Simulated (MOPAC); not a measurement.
**C2H9N3 (SMILES CNC(N)N): PM6-DH+**

What is the electrostatic solvation energy at fixed shape (COSMO, methanol) of C2H9N3 at PM6-DH+? The job is set up through an ASE script.

Program for the calculation: MOPAC 23.2.5.

9 further runs of the same task are left out: 1 that didn't finish, 8 set aside as unsound or not needed.

## (1) The molecule

The species is C2H9N3 (14 atoms), meant as a singlet with charge 0. SMILES: `CNC(N)N`. Geometry: a rough force-field guess. This is one conformer, not always the lowest.

Bond lengths: C1–N2 1.418 Å, N2–C3 1.432 Å, C3–N4 1.402 Å, C3–N5 1.443 Å, C1–H6 1.119 Å, C1–H7 1.130 Å, C1–H8 1.060 Å, N2–H9 1.005 Å, C3–H10 1.058 Å, N4–H11 0.976 Å, N4–H12 0.982 Å, N5–H13 0.971 Å, N5–H14 1.045 Å. Some angles: C1–N2–C3 113.5°, N2–C3–N4 103.5°, N2–C3–N5 105.0°, N4–C3–N5 98.8°, C1–N2–H9 106.5°, C3–N2–H9 106.6°, N2–C1–H6 114.4°, N2–C1–H7 110.9°, N2–C1–H8 113.9°, N2–C3–H10 115.7°.

## (2) A single-point energy at PM6-DH+

mol.xyz reads:

```xyz
14

C     -0.521100     0.651300     1.546200
N     -0.111500    -0.405100     0.693500
C     -0.185200    -0.076000    -0.698700
N     -0.117400    -1.324000    -1.334400
N      1.128600     0.415900    -1.035600
H      0.074200     1.592000     1.436400
H     -1.573800     0.982000     1.301600
H     -0.503400     0.402100     2.576800
H     -0.757900    -1.160300     0.844700
H     -0.982000     0.561200    -0.977700
H      0.036300    -1.144900    -2.281200
H      0.624000    -1.848100    -0.961200
H      1.721400    -0.061600    -0.433300
H      1.154900     1.386300    -0.648100
```

mopac_ase.py reads:

```python
from ase.calculators.mopac import MOPAC
from ase.io import read

atoms = read("mol.xyz")
calc = MOPAC(label="job", method="PM6-DH+", task="1SCF GRADIENTS THREADS=1 AUX(PRECISION=6)", charge=0)
atoms.calc = calc
energy = atoms.get_potential_energy()
print("E =", round(energy, 6), "eV")
print("dipole (e A):", atoms.get_dipole_moment().round(4))
```

On the command line:

```console
$ export ASE_MOPAC_COMMAND="mopac PREFIX.mop > /dev/null 2>&1"
$ python mopac_ase.py
```

Output:

```text
E = 1.663302 eV
dipole (e A): [-0.1618  0.336   0.3402]
```

The calculator wrote job.mop:

```
PM6-DH+ 1SCF GRADIENTS THREADS=1 AUX(PRECISION=6) DISP RELSCF=0.0001 
Title: ASE calculation

 C  -0.5211 1 0.6513 1 1.5462 1
 N  -0.1115 1 -0.4051 1 0.6935 1
 C  -0.1852 1 -0.076 1 -0.6987 1
 N  -0.1174 1 -1.324 1 -1.3344 1
 N  1.1286 1 0.4159 1 -1.0356 1
 H  0.0742 1 1.592 1 1.4364 1
 H  -1.5738 1 0.982 1 1.3016 1
 H  -0.5034 1 0.4021 1 2.5768 1
 H  -0.7579 1 -1.1603 1 0.8447 1
 H  -0.982 1 0.5612 1 -0.9777 1
 H  0.0363 1 -1.1449 1 -2.2812 1
 H  0.624 1 -1.8481 1 -0.9612 1
 H  1.7214 1 -0.0616 1 -0.4333 1
 H  1.1549 1 1.3863 1 -0.6481 1
```

Run time: 1 s. Hardware: 1 thread of Arm Neoverse N1, shared host.

## (3) The energy at PM6-DH+ (COSMO methanol)

job.py reads:

```python
from ase.calculators.mopac import MOPAC
from ase import Atoms

molecule = Atoms(
    ['C', 'N', 'C', 'N', 'N', 'H', 'H', 'H', 'H', 'H', 'H', 'H', 'H', 'H'],
    positions=[
        [-0.521100, 0.651300, 1.546200],
        [-0.111500, -0.405100, 0.693500],
        [-0.185200, -0.076000, -0.698700],
        [-0.117400, -1.324000, -1.334400],
        [1.128600, 0.415900, -1.035600],
        [0.074200, 1.592000, 1.436400],
        [-1.573800, 0.982000, 1.301600],
        [-0.503400, 0.402100, 2.576800],
        [-0.757900, -1.160300, 0.844700],
        [-0.982000, 0.561200, -0.977700],
        [0.036300, -1.144900, -2.281200],
        [0.624000, -1.848100, -0.961200],
        [1.721400, -0.061600, -0.433300],
        [1.154900, 1.386300, -0.648100],
    ],
)
pm = MOPAC(label="job", method="PM6-DH+", task="1SCF GRADIENTS EPS=32.6 AUX(PRECISION=6) THREADS=1")
molecule.calc = pm
e = molecule.get_potential_energy()
print("energy / eV: %.6f" % e)
print("dipole (e A):", molecule.get_dipole_moment().round(4))
homo, lumo = pm.get_homo_lumo_levels()
print(f"HOMO {homo:.3f} eV, LUMO {lumo:.3f} eV, gap {lumo - homo:.3f} eV")
```

On the command line:

```console
$ export ASE_MOPAC_COMMAND="mopac PREFIX.mop > /dev/null 2>&1"
$ python job.py
```

Output:

```text
energy / eV: 1.238278
dipole (e A): [-0.1955  0.4072  0.3835]
HOMO -9.762 eV, LUMO 2.761 eV, gap 12.522 eV
```

The calculator wrote job.mop:

```
PM6-DH+ 1SCF GRADIENTS EPS=32.6 AUX(PRECISION=6) THREADS=1 DISP RELSCF=0.0001 
Title: ASE calculation

 C  -0.5211 1 0.6513 1 1.5462 1
 N  -0.1115 1 -0.4051 1 0.6935 1
 C  -0.1852 1 -0.076 1 -0.6987 1
 N  -0.1174 1 -1.324 1 -1.3344 1
 N  1.1286 1 0.4159 1 -1.0356 1
 H  0.0742 1 1.592 1 1.4364 1
 H  -1.5738 1 0.982 1 1.3016 1
 H  -0.5034 1 0.4021 1 2.5768 1
 H  -0.7579 1 -1.1603 1 0.8447 1
 H  -0.982 1 0.5612 1 -0.9777 1
 H  0.0363 1 -1.1449 1 -2.2812 1
 H  0.624 1 -1.8481 1 -0.9612 1
 H  1.7214 1 -0.0616 1 -0.4333 1
 H  1.1549 1 1.3863 1 -0.6481 1
```

Wall time 0.3 s (1 thread of Arm Neoverse N1, shared host).

## (4) Results

At PM6-DH+:

| quantity | value |
| --- | --- |
| gas phase: total energy | -33.24503 Eh |
| gas phase: dipole moment | 2.42 D |
| gas phase: HOMO energy | -9.62 eV |
| gas phase: LUMO energy | 2.73 eV |
| gas phase: HOMO–LUMO gap | 12.35 eV |
| gas phase: dispersion energy | -2.80 kJ/mol |
| gas phase: heat of formation at this unrelaxed shape | 38.4 kcal/mol |
| gas phase: largest force on an atom | 5.343 eV/Å |
| COSMO, methanol: total energy | -33.26065 Eh |
| COSMO, methanol: dipole moment | 2.85 D |
| COSMO, methanol: HOMO energy | -9.76 eV |
| COSMO, methanol: LUMO energy | 2.76 eV |
| COSMO, methanol: HOMO–LUMO gap | 12.52 eV |
| COSMO, methanol: dispersion energy | -2.80 kJ/mol |
| COSMO, methanol: heat of formation at this unrelaxed shape | 28.6 kcal/mol |
| COSMO, methanol: largest force on an atom | 5.530 eV/Å |
| energy change from gas to solvent at fixed shape | -0.425 eV |

The solvent model (COSMO, methanol) lowers the energy by 0.43 eV (−41.0 kJ/mol) at the same shape. It holds the electrostatic part alone, without cavity or dispersion terms. The largest force (COSMO, methanol) is 5.53 eV/Å: the shape isn't a stationary point for this species at this level. The largest force (gas phase) is 5.34 eV/Å: the shape isn't a stationary point for this species at this level.
